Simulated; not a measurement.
**CHO2 (SMILES [O]C=O): UB3LYP/STO-3G**

What is the vertical doublet–quartet gap of CHO2 at UB3LYP/STO-3G? 

The calculation is run with an electronic-structure code.

## Step 1: The system as given

The species is CHO2 (4 atoms), typed as a doublet with charge 0. SMILES: `[O]C=O`. Geometry: relaxed at PBE0-D4/def2-TZVP.

Bond lengths: O1–C2 1.215 Å, C2–O3 1.215 Å, C2–H4 1.171 Å. Angles: O1–C2–O3 145.7°, O1–C2–H4 107.1°, O3–C2–H4 107.1°.

## Step 2: The energy at UB3LYP/STO-3G

in.yaml

```yaml
crystal:
  periodic: [false, false, false]
  atoms:
    - {symbol: O, position_ang: [-1.139100, 0.040200, 0.481900]}
    - {symbol: C, position_ang: [-0.004500, -0.097700, 0.071000]}
    - {symbol: O, position_ang: [1.014500, -0.755200, 0.138000]}
    - {symbol: H, position_ang: [0.184800, 0.752600, -0.711300]}
basis:
  gaussian: {orbitals: STO-3G}
magnetization: {spin_polarized: true, initial_magnetization: 1}
hamiltonian: {xc: {name: B3LYP}}
accuracy: high
```

Command:

```bash
dft run in.yaml --threads 1 --pin off --max-ram 2610MiB --events-out events.jsonl --progress --plain --runs-dir runs
```

The log of the run:

```text
Warning: RAYON_NUM_THREADS=1 ignored (pool sized by the plan → 1); use --threads N
Functional definition: B3LYP
  name "B3LYP"
  parameter a0 = 0.2
  parameter ax = 0.72
  parameter ac = 0.81
  exchange = (1 - a0 - ax)*slater_x + ax*b88_x + a0*exact_x
  correlation = (1 - ac)*vwn_rpa_c + ac*lyp_c
276 factors; integrals over basis functions are off by at most 2.1e-8 eV
mean field evaluation 1: about -5071.5618 eV, gradient 2.0e1 eV
mean field evaluation 2: about -5070.4102 eV, gradient 2.6e1 eV
mean field evaluation 4: about -5073.8867 eV, gradient 2.0e-1 eV
mean field evaluation 8: about -5073.8735 eV, gradient 6.2e-3 eV
mean field evaluation 16: about -5073.8735 eV, gradient 8.1e-6 eV
mean field evaluation 32: about -5073.5419 eV, gradient 1.2e0 eV
mean field -5073.87353926 eV, -186.4614133727 hartree, gradient 2.6e-8 eV, S^2 0.755333; 4 other end points of the search recorded, 0 dependent functions left out
reference -5073.87355827 eV, -186.4614140714 hartree; 12, 11 occupied and 4, 5 virtual orbitals, 276 factors
Total energy: -5073.87355827 eV, -186.4614140714 hartree
```

It took 1.8 s on 1 thread of Intel Xeon Platinum 8259CL at 2.50GHz (Skylake/Cascade Lake), shared host; peak memory 0.13 GiB.

## Step 3: The quartet at the same level

in.yaml

```yaml
crystal:
  periodic: [false, false, false]
  atoms:
    - symbol: O
      position_ang: [-1.139100, 0.040200, 0.481900]
    - symbol: C
      position_ang: [-0.004500, -0.097700, 0.071000]
    - symbol: O
      position_ang: [1.014500, -0.755200, 0.138000]
    - symbol: H
      position_ang: [0.184800, 0.752600, -0.711300]
basis:
  gaussian:
    orbitals: STO-3G
magnetization:
  spin_polarized: true
  initial_magnetization: 3
hamiltonian:
  xc: {name: B3LYP}
accuracy: high
```

Command:

```bash
dft run in.yaml --threads 1 --pin off --max-ram 2610MiB --events-out events.jsonl --progress --plain --runs-dir runs
```

The log of the run, shortened:

```text
Warning: RAYON_NUM_THREADS=1 ignored (pool sized by the plan → 1); use --threads N
[... 7 set-up lines as earlier in the session ...]
276 factors; integrals over basis functions are off by at most 2.1e-8 eV
mean field evaluation 1: about -5068.2233 eV, gradient 6.4e0 eV
mean field evaluation 2: about -5068.4774 eV, gradient 4.1e0 eV
mean field evaluation 4: about -5068.5756 eV, gradient 7.0e-2 eV
mean field evaluation 8: about -5068.5853 eV, gradient 6.0e-3 eV
mean field evaluation 16: about -5068.5853 eV, gradient 1.2e-5 eV
mean field evaluation 32: about -5067.7334 eV, gradient 2.8e0 eV
mean field -5068.58533757 eV, -186.2670755450 hartree, gradient 3.8e-8 eV, S^2 3.754415; 4 other end points of the search recorded, 0 dependent functions left out
reference -5068.58535668 eV, -186.2670762474 hartree; 13, 10 occupied and 3, 6 virtual orbitals, 276 factors
Total energy: -5068.58535668 eV, -186.2670762474 hartree
```

Run time: 2 s. Hardware: 1 thread of Intel Xeon Platinum 8259CL at 2.50GHz (Skylake/Cascade Lake), shared host; peak memory 0.13 GiB.

## Step 4: What came out

At UB3LYP/STO-3G:

```
                                        quantity          value
                           doublet: total energy  -186.46141 Eh
                                   doublet: ⟨S²⟩          0.755
                           quartet: total energy  -186.26708 Eh
                                   quartet: ⟨S²⟩          3.754
vertical energy of the quartet above the doublet       5.288 eV
```

What this shows: At this shape the quartet lies 5.29 eV (510 kJ/mol) above the doublet.
